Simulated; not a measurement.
Group exchange: C3H4O2S + C4H8O2 → C2H2O3S + C5H10O

Species: C3H4O2S `C#CS(C)(=O)=O`, singlet; C4H8O2 (butyric acid) `CCCC(=O)O`, singlet; C2H2O3S `C#CS(=O)(=O)O`, singlet; C5H10O `CCCC(C)=O`, singlet. The partners trade CH3 for OH: S–CH3 and C–OH bonds give way to S–OH and C–CH3.

Shapes, held fixed at every level: PBE0-D4/def2-TZVP. Flexible molecules stand in one conformer, not always the lowest. Programs: an electronic-structure code. Electronic energies: no zero-point or thermal term.

**Question.** Estimate ΔE of this reaction.

**Answer.** The highest level, CCSD(T)/CBS estimate, gives ΔE = +41.6 kJ/mol; the levels span +41.6 to +47.9. The column of differences is taken from that level and isn't an error. No measured value is set beside it here. The CBS estimate extrapolates MP2 from def2-TZVPP and def2-QZVPP and adds CCSD(T) − MP2 in the triple-zeta set, cores frozen.

| level | kind | ΔE (kJ/mol) | less CCSD(T)/CBS estimate |
| --- | --- | --- | --- |
| HF/def2-TZVPP | Hartree–Fock | +47.9 | +6.3 |
| PBE-D4/def2-TZVPP | GGA | +47.1 | +5.5 |
| PBE0-D4/def2-TZVPP | global hybrid | +46.1 | +4.5 |
| wB97M-V/def2-TZVPP | range-separated hybrid | +42.2 | +0.6 |
| wB97X-V/def2-TZVPP | range-separated hybrid | +44.4 | +2.8 |
| CCSD(T)/def2-TZVPP | coupled cluster or CI | +42.0 | +0.4 |
| CCSD(T)/CBS estimate | coupled cluster or CI | +41.6 | 0.0 |

Cost: 22 of the runs behind this (inputs of 8 to 16 atoms) took 2 s to 2.7 min of wall time each (median 5.5 s), on 2 to 4 threads of various AMD EPYC and Arm Neoverse processors, plus one NVIDIA H100 GPU for 10 of the runs. The hosts and some GPUs were shared with other jobs. The program was a development build.
